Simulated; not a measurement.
Input:

Input:
```yaml
crystal:
  periodic: [false, false, false]
  atoms:
    - {symbol: C, position_ang: [-0.12819188, -1.79855064, -0.02279421]}
    - {symbol: C, position_ang: [0.14036256, -0.52663028, -0.01391446]}
    - {symbol: C, position_ang: [0.04067635, 0.80462693, 0.01087614]}
    - {symbol: H, position_ang: [-1.15297079, -2.16660009, 0.01318024]}
    - {symbol: H, position_ang: [0.65584793, -2.54974214, -0.06640254]}
    - {symbol: N, position_ang: [0.02572010, 1.97709517, 0.02974534]}
basis:
  gaussian:
    orbitals: def2-SVP
hamiltonian:
  xc: {name: PBE0}
magnetization: {spin_polarized: true, initial_magnetization: 1}
```

**Question.** Which total energy does the run end on?

**Answer.** -169.82367 Eh (PBE0/def2-SVP). The basis has 66 functions.
